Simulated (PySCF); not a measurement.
## Unknown: peak-picked proton spectrum

Formula C₅H₆O. The spectrum was simulated from the full spin Hamiltonian at 200 MHz with 1.0 Hz Lorentzian lines, from shifts rounded to 0.01 ppm and J to 0.1 Hz, couplings under 1 Hz left out.

```tsv
region	integral (H)	ppm	Hz	height
1	1	7.436	1487.2	30
1		7.424	1484.8	31
2	1	6.536	1307.2	14
2		6.524	1304.8	16
2		6.517	1303.4	18
2		6.505	1301.0	16
3	1	6.298	1259.5	7
3		6.292	1258.5	15
3		6.287	1257.3	15
3		6.280	1256.0	10
3		6.273	1254.6	13
3		6.267	1253.4	13
3		6.262	1252.4	6
4	3	2.433	486.6	100
4		2.427	485.5	100
```

13C{1H} NMR (computed): δ 157.1, 145.8, 117.2, 113.5, 16.4.

Calculated, not measured (PySCF 2.14): spin–spin couplings from B3LYP/pcJ-1 (without the spin–dipole term), GIAO PBE0/pcSseg-1 shieldings, GFN2-xTB geometry. In vacuum, non-relativistic Hamiltonian, rapidly exchanging positions averaged, one conformer.

δ = σ(ref) − σ, references computed at the same level: TMS for 1H (σref 31.72) and 13C (σref 186.93).

**Question.** Analyse the multiplets.

**Answer.** 1H NMR (200 MHz, computed): δ 7.43 (d, J = 2.4 Hz, 1H), 6.52 (dd, J = 3.9, 2.4 Hz, 1H), 6.28 (dq, J = 3.9, 1.2 Hz, 1H), 2.43 (d, J = 1.2 Hz, 3H). These are first-order names from the parameters used; overlap and second-order distortion can hide them in the list.

**Question.** What is the compound?

**Answer.** 2-methylfuran.

Atoms are numbered as in `[CH3:1][c:2]1[cH:3][cH:4][cH:5][o:6]1`. Hydrogens are named by the atom that carries them.

1. δ 7.43: H(C5), hydrogen on an aromatic CH next to the ring oxygen, coupled to H(C4) (2.4 Hz).
2. δ 6.52: H(C4), hydrogen on an aromatic CH, coupled to H(C3) (3.9 Hz), H(C5) (2.4 Hz).
3. δ 6.28: H(C3), hydrogen on an aromatic CH, coupled to H(C4) (3.9 Hz), H(C1) (1.2 Hz).
4. δ 2.43: H(C1), hydrogen on a methyl carbon on an aromatic ring, coupled to H(C3) (1.2 Hz).

The shifts were computed for this structure.

Splittings below 1 Hz are ignored in the labels, and close J values are merged. Unscaled 3J(H,H) at this level run about 10 % above measured values. Shifts are as computed. Against solution values, carbons near 30 ppm lie about +3 ppm off and those near 130 ppm about +5 ppm. Of 1211 compounds with measured shifts, 218 miss one by over three times the rms of a fit or turn the order of signals round; such compounds aren't used in these exercises.

Wall times with 12 atoms in the input: PBE0/pcSseg-1 NMR shielding, 10 s; B3LYP/pcJ-1 indirect spin-spin coupling, 22 s. They ran on one thread (processor not recorded). The times give a sense of scale, and aren't a controlled comparison.
